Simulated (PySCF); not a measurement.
Gas-phase reaction: 3 C2H5F + 3 C4H6 (butadiene) → C2HF3 + 4 C4H8 (cis-2-butene)

Computed with PySCF and rigid-rotor harmonic-oscillator thermochemistry at 1 bar. † marks an energy on the PBE0/def2-TZVP geometry and frequencies; other levels use their own. CCSD(T) freezes the core. All species are closed-shell singlets. CCSD(T) isn't extrapolated to the basis-set limit.

```tsv
level	ΔH°(298 K), kJ
BLYP/def2-TZVP†	?
CCSD(T)/def2-SVP†	-61
M06-2X/def2-TZVP†	?
PBE/def2-SVP	-102
PBE/def2-TZVP†	-58
PBE0/def2-SVP†	-105
PBE0/def2-TZVP	-68
r2SCAN/def2-TZVP†	?
LDA/def2-TZVP†	-131
ωB97M-V/def2-TZVP†	?
```

**Question.** Some entries are withheld; supply them.

**Answer.** 
- BLYP/def2-TZVP†, ΔH°(298 K), kJ: 1
- M06-2X/def2-TZVP†, ΔH°(298 K), kJ: -55
- r2SCAN/def2-TZVP†, ΔH°(298 K), kJ: -53
- ωB97M-V/def2-TZVP†, ΔH°(298 K), kJ: -61
